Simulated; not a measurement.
Molecule: sum formula Si$_{2}$NHCl$_{6}$, net charge 0, singlet state. SMILES: [Si](Cl)(N[Si](Cl)(Cl)Cl)(Cl)Cl
Structure (B3LYP-D3(BJ)/def2-TZVP minimum search):
```xyz
10

Cl    -2.8244    -1.4127    -1.0543
Si    -1.4955     0.0100    -0.4415
Cl    -1.8720     0.5671     1.4797
Cl    -1.7160     1.6509    -1.6318
N      0.0681    -0.6670    -0.5483
Si     1.5197    -0.2475     0.2462
Cl     3.0655    -0.9488    -0.8870
Cl     1.6329     1.7750     0.4457
Cl     1.6573    -1.0762     2.1043
H      0.1477    -1.4467    -1.1893
```


Quantity: enthalpy of formation at 298 K (from the atomisation energy, B3LYP-D3(BJ)/def2-TZVP harmonic zero-point and thermal terms from the program, and the atoms' enthalpies of formation in the G2/97 table, which holds older values for B and Si; no spin-orbit terms, and no core term in the frozen-core levels), in kJ/mol. Valence correlation only, unless marked. Open shells are spin-unrestricted. No spin-orbit coupling. No relativistic terms. The coupled-cluster limit lacks core correlation, which all-electron functionals hold. CBS marks a two-point X^-3 extrapolation of the correlation energy; Hartree-Fock from the larger set. The bracket is a focal-point correction in the basis named.

```json
[
 {"level": "HF/cc-pV(T+d)Z", "program": "unnamed code", "enthalpy of formation at 298 K (kJ/mol)": "-158.9"},
 {"level": "PBE-D3(BJ)/def2-TZVPD", "program": "unnamed code + dftd3", "enthalpy of formation at 298 K (kJ/mol)": "-1233.6"}
]
```

Task: What does RI-MP2/CBS(aug-cc-pV(T+d)Z,aug-cc-pV(Q+d)Z)+[CCSD(T)-MP2]/aug-cc-pV(T+d)Z give?

Result: -1191.3 kJ/mol
